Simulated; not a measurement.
This script for a rigid scan of one bond length of C₃H₃F, SMILES FC1=CC1 with the DFT code, driven from Python holds a mistake.

`scan.py`:
```python
"""Potential curve of C3H3F along one bond."""

from dataclasses import dataclass

import dft as az
import numpy as np


@dataclass(frozen=True)
class Options:
    basis: str = "def2-SVP"
    functional: str = "CAM-B3LYP"


settings = Options()

molecule = (
    az.Crystal.molecule()
    .atom("F", (-1.029, -1.3949, 0.7818))
    .atom("C", (-0.7164, -0.5075, -0.2089))
    .atom("C", (0.5426, -0.4348, -0.5593))
    .atom("C", (0.028, 0.7724, -0.0678))
    .atom("H", (1.3097, -1.1163, -0.1442))
    .atom("H", (0.1863, 1.0902, 0.9404))
    .atom("H", (-0.2599, 1.5229, -0.7876))
)

symbols = [site.symbol for site in molecule.cartesian_sites]
start = np.array([site.position_ang for site in molecule.cartesian_sites])
axis = (start[6] - start[3]) / np.linalg.norm(start[6] - start[3])
moving = [6]
lengths, energies = [0.95, 0.993, 1.036, 1.079, 1.122, 1.165, 1.208, 1.273], []
for length in lengths:
    xyz = start.copy()
    xyz[moving] += (length - np.linalg.norm(start[6] - start[3])) * axis
    point = az.Crystal.molecule()
    for symbol, place in zip(symbols, xyz):
        point = point.atom(symbol, place.tolist())
    calculation = (
        point.calculation()
        .basis(gaussian=settings.basis)
        .functional(settings.functional)
        .spin("collinear", total=3)
    )
    report = calculation.run(threads=1).report
    energies.append(report["free_energy_ev"])
    print(f"r = {length:6.3f} A  E = {energies[-1]:.5f} eV  <S^2> = {abs(report['mean_field']['state']['spin_squared']):.3f}")

# quartic fit about the minimum
fit = np.polynomial.Polynomial.fit(lengths, np.array(energies) - min(energies), 4).convert()
roots = [r.real for r in fit.deriv().roots() if abs(r.imag) < 1e-9 and fit.deriv(2)(r.real) > 0]
r_e = min(roots, key=lambda r: abs(r - lengths[int(np.argmin(energies))]))
print(f"minimum of the fit at {r_e:.4f} A, force constant {fit.deriv(2)(r_e):.2f} eV/A^2")
```

Output of `python scan.py`:
```text
Traceback (most recent call last):
  File "scan.py", line 45, in <module>
    report = calculation.run(threads=1).report
             ~~~~~~~~~~~~~~~^^^^^^^^^^^
  ...
dft.GaussianBasisError: a molecule whose nuclei and cores have a total charge of 30 cannot have a net charge of 0 together with 3 unpaired electrons
```
(Library frames cut from the traceback.)

Find the fault and give the corrected script.

The fault: the count of unpaired electrons doesn't fit the count of electrons. The correction:

```diff
--- before
+++ after
@@ -42,3 +42,2 @@
         .functional(settings.functional)
-        .spin("collinear", total=3)
     )
```

With that change:

```console
$ python scan.py
r =  0.950 A  E = -5864.54487 eV  <S^2> = 0.000
r =  0.993 A  E = -5864.81066 eV  <S^2> = 0.000
r =  1.036 A  E = -5864.96372 eV  <S^2> = 0.000
r =  1.079 A  E = -5865.02818 eV  <S^2> = 0.000
r =  1.122 A  E = -5865.02338 eV  <S^2> = 0.000
r =  1.165 A  E = -5864.96488 eV  <S^2> = 0.000
r =  1.208 A  E = -5864.86511 eV  <S^2> = 0.000
r =  1.273 A  E = -5864.65757 eV  <S^2> = 0.000
minimum of the fit at 1.0965 A, force constant 33.71 eV/A^2
```

Reading the output:
- Total energies depend on the basis set; only differences at equal settings carry meaning.
- The rest of the molecule is held rigid at a force-field or estimated start geometry, and the basis set is modest; single-reference methods fail as a bond breaks.
- The orbitals are restricted, so S² is zero by construction.
- It ran for 11 s on 1 thread of Arm Neoverse V2 (shared host), peak memory 0.2 GiB.
